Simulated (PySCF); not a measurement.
Molecule: `[C-]#[N+]C=C`, C3H3N.

Structure with atom numbers: `[C-:1]#[N+:2][CH:3]=[CH2:4]` (H(Xn): hydrogen on atom n). Ha(C4) is cis to N2; Hb(C4) is trans to N2.

Spin–spin couplings on one PBE0-D3(BJ)/def2-SVP geometry, PySCF 2.14, gas phase, non-relativistic, equivalent pairs averaged; isotopes 1H; basis pcJ-1.

Reference values (Hz): 3J(H(C3),Hb(C4)) = 8.6 (measured; solution (compiled); Pretsch, Buehlmann, Badertscher, Structure Determination of Organic Compounds, 4th ed., Springer 2009); 3J(H(C3),Ha(C4)) = 15.6 (measured; solution (compiled); Pretsch, Buehlmann, Badertscher, Structure Determination of Organic Compounds, 4th ed., Springer 2009); 2J(Hb(C4),Ha(C4)) = -0.5 (measured; solution (compiled); Pretsch, Buehlmann, Badertscher, Structure Determination of Organic Compounds, 4th ed., Springer 2009).

**Question.** How do the couplings (Hz) change with the functional? Times are CPU seconds on shared hosts with different chips, so compare them loosely.

**Answer.** 
```
functional  functions  3J(H(C3),Hb(C4))  3J(H(C3),Ha(C4))  2J(Hb(C4),Ha(C4))  mean abs. error  core-s
       LDA        138               7.7              12.5                1.5              1.7     3.5
       PBE        138               9.0              16.0                0.9              0.4     5.7
       KT2        138              11.1              21.7               -0.8              3.0     5.8
     B3LYP        138              10.0              17.3                0.6              1.0     8.2
      PBE0        138              10.0              17.3               -1.4              1.3     5.9
     B97-2        138               8.8              15.3               -0.2              0.2     5.7
 BHandHLYP        138              12.4              20.5               -3.0              3.7     9.3
 CAM-B3LYP        138              10.5              17.4               -0.1              1.3     7.5
```

Errors compare magnitudes, without vibrational corrections, and the largest couplings weigh most in the mean. Closest: B97-2 and PBE, practically level; furthest: BHandHLYP. Left out for a near triplet instability: HF/pcJ-1.

Hardware for the timed runs behind this: one thread of Arm Neoverse V1 or Intel Xeon 6975P-C. The machines were shared with other jobs.
